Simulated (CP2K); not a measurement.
# C3H7N (azetidine) at GFN2-xTB

What is the energy change on altering one bond length of C3H7N (azetidine) at GFN2-xTB? 

The results are computed with CP2K 2026.2.

5 further runs of the same task are left out: 1 that didn't finish, 4 set aside as unsound or not needed.

### Step 1. The molecule

C3H7N: 11 atoms, total charge 0, spin state singlet. As SMILES, `C1CNC1`. Geometry: relaxed at PBE0-D4/def2-TZVP.

Bond lengths: C1–C2 1.537 Å, C2–N3 1.472 Å, C1–C4 1.537 Å, N3–C4 1.472 Å, C1–H5 1.090 Å, C1–H6 1.089 Å, C2–H7 1.099 Å, C2–H8 1.093 Å, N3–H9 1.012 Å, C4–H10 1.099 Å, C4–H11 1.093 Å. Some angles: C1–C2–N3 88.6°, C2–C1–C4 85.6°, C2–N3–C4 90.4°, C1–C4–N3 88.6°, C1–C2–H7 111.6°, C1–C2–H8 118.0°, N3–C2–H7 114.1°, N3–C2–H8 114.8°, C2–C1–H5 112.1°, C2–C1–H6 117.8°.

### Step 2. A single-point energy at GFN2-xTB

Contents of run.inp:

```
&global
    project_name run
    run_type ENERGY
    print_level MEDIUM
&end global
&force_eval
    method QS
    &dft
        &qs
            method XTB
            eps_default 1.0E-10
            &xtb
                gfn_type TBLITE
                &tblite
                    method GFN2
                &end tblite
                check_atomic_charges F
            &end xtb
        &end qs
        ! isolated system
        &poisson
            periodic NONE
            poisson_solver ANALYTIC
        &end poisson
        ! self-consistent field
        &scf
            scf_guess ATOMIC
            eps_scf 1.0E-07
            max_scf 150
            added_mos 4
            &diagonalization
                algorithm STANDARD
            &end diagonalization
            &mixing
                method DIRECT_P_MIXING
                alpha 0.4
            &end mixing
            &smear ON
                method FERMI_DIRAC
                electronic_temperature [K] 300
            &end smear
        &end scf
        ! extra output
        &print
            &moments
                periodic F
                reference COM
                max_moment 1
            &end moments
            &mo ON
                energies T
                occupation_numbers T
                ndigits 6
                &each
                    qs_scf 0
                &end each
                add_last NUMERIC
            &end mo
            &hirshfeld OFF
            &end hirshfeld
        &end print
    &end dft
    &subsys
        ! vacuum box
        &cell
            abc 18.8 18.6 19.3
            periodic NONE
        &end cell
        &coord
            SCALED T
            C    0.46213750   0.51279194   0.47352850
            C    0.46751356   0.46948333   0.54111969
            N    0.53359016   0.43714785   0.51467358
            C    0.54181516   0.49663763   0.46505337
            H    0.42994388   0.48546935   0.43463109
            H    0.44598697   0.56888548   0.47715803
            H    0.47517739   0.50471344   0.58620518
            H    0.42513059   0.43111452   0.55277617
            H    0.57334229   0.43119946   0.54954508
            H    0.57486941   0.54114677   0.48414508
            H    0.56088750   0.48072796   0.41379482
        &end coord
    &end subsys
&end force_eval
```

The run is started by

```bash
$ OMP_NUM_THREADS=1 cp2k.psmp -i run.inp -o run.out
```

Log, cut to the lines that bear on the results:

```text
CP2K| version string:                                       CP2K version 2026.2
[...]
 GLOBAL| Method name                                                        CP2K
[...]
 GLOBAL| Run type                                                         ENERGY
[...]
                             - Atoms:                                         11
[...]
                             - Spherical basis functions:                     23
[...]
 Number of electrons:                                                         24
[...]
  *** SCF run converged in    12 steps ***
[...]
  Fermi energy:                                                -0.03459829150420
[...]
 TB_DIPOLE| Moment [Debye]         -0.16772869       0.50736073       0.01496217
 TB_DIPOLE| Derivative [a.u.]       0.00000000       0.00000000       0.00000000
[...]
 ENERGY| Total FORCE_EVAL ( QS ) energy [hartree]            -12.877019734054869
[...]
```

It took 0.22 s on 1 thread of Arm Neoverse V2, shared host.

### Step 3. The distorted shape, same level

Contents of molecule.inp:

```
&GLOBAL
   PROJECT_NAME molecule
   RUN_TYPE ENERGY
   PRINT_LEVEL MEDIUM
&END

&FORCE_EVAL
   METHOD Quickstep
   &DFT
      &QS
         METHOD XTB
         EPS_DEFAULT 1.0E-10
         &XTB
            GFN_TYPE TBLITE
            &TBLITE
               METHOD GFN2
            &END
            CHECK_ATOMIC_CHARGES F
         &END
      &END
      &POISSON
         PERIODIC NONE
         POISSON_SOLVER ANALYTIC
      &END
      &SCF
         SCF_GUESS ATOMIC
         EPS_SCF 1.0E-07
         MAX_SCF 150
         ADDED_MOS 4
         &DIAGONALIZATION
            ALGORITHM STANDARD
         &END
         &MIXING
            METHOD DIRECT_P_MIXING
            ALPHA 0.4
         &END
         &SMEAR ON
            METHOD FERMI_DIRAC
            ELECTRONIC_TEMPERATURE [K] 300
         &END
      &END
      &PRINT
         &MOMENTS
            PERIODIC F
            REFERENCE COM
            MAX_MOMENT 1
         &END
         &MO ON
            ENERGIES T
            OCCUPATION_NUMBERS T
            NDIGITS 6
            &EACH
               QS_SCF 0
            &END
            ADD_LAST NUMERIC
         &END
         &HIRSHFELD OFF
         &END
      &END
   &END
   &SUBSYS
      &CELL
         ABC 18.9 18.7 19.3
         PERIODIC NONE
      &END
      &COORD
         SCALED T
         C    0.46549905   0.51558519   0.47352850
         C    0.47084667   0.47250818   0.54111969
         N    0.53657365   0.44034561   0.51467358
         C    0.54475513   0.49951727   0.46505337
         H    0.43347577   0.48840872   0.43463109
         H    0.44943397   0.57137877   0.47715803
         H    0.47846995   0.50754989   0.58620518
         H    0.42236550   0.42862123   0.55452425
         H    0.57611545   0.43442904   0.54954508
         H    0.57763450   0.54378840   0.48414508
         H    0.56372656   0.48369267   0.41379482
      &END
   &END
&END
```

The run is started by

```bash
$ OMP_NUM_THREADS=1 cp2k.psmp molecule.inp > molecule.out
```

Log, cut to the lines that bear on the results:

```text
CP2K| version string:                                       CP2K version 2026.2
[...]
 GLOBAL| Method name                                                        CP2K
[...]
 GLOBAL| Run type                                                         ENERGY
[...]
                             - Atoms:                                         11
[...]
                             - Spherical basis functions:                     23
[...]
 Number of electrons:                                                         24
[...]
  *** SCF run converged in    12 steps ***
[...]
  Fermi energy:                                                -0.05707539293093
[...]
 TB_DIPOLE| Moment [Debye]         -0.00381853       0.63264773      -0.06687835
 TB_DIPOLE| Derivative [a.u.]       0.00000000       0.00000000       0.00000000
[...]
 ENERGY| Total FORCE_EVAL ( QS ) energy [hartree]            -12.865830453232553
[...]
```

Wall time 0.22 s (1 thread of Arm Neoverse V2, shared host).

### Step 4. Summary of results

At GFN2-xTB:

```
                                                         quantity          value
                                        first shape: total energy   -12.87702 Eh
           first shape: dipole moment (from atomic charges alone)         0.53 D
                                         first shape: HOMO energy       -9.72 eV
                                         first shape: LUMO energy       -0.05 eV
                                       first shape: HOMO–LUMO gap        9.67 eV
                                   first shape: dispersion energy  -12.65 kJ/mol
                                    distorted shape: total energy   -12.86583 Eh
       distorted shape: dipole moment (from atomic charges alone)         0.64 D
                                     distorted shape: HOMO energy       -9.76 eV
                                     distorted shape: LUMO energy       -0.66 eV
                                   distorted shape: HOMO–LUMO gap        9.11 eV
                               distorted shape: dispersion energy  -12.66 kJ/mol
energy change with the C2–H8 bond stretched from 1.093 to 1.257 Å       0.304 eV
```

In words: With the C2–H8 bond stretched from 1.093 to 1.257 Å the energy rises by 0.30 eV (7.0 kcal/mol). The first shape isn't relaxed at this level, so the change isn't measured from a minimum. The dipole (first shape) comes from point charges on the atoms alone, without atomic dipoles, so it is partial. The dipole (distorted shape) comes from point charges on the atoms alone, without atomic dipoles, so it is partial.
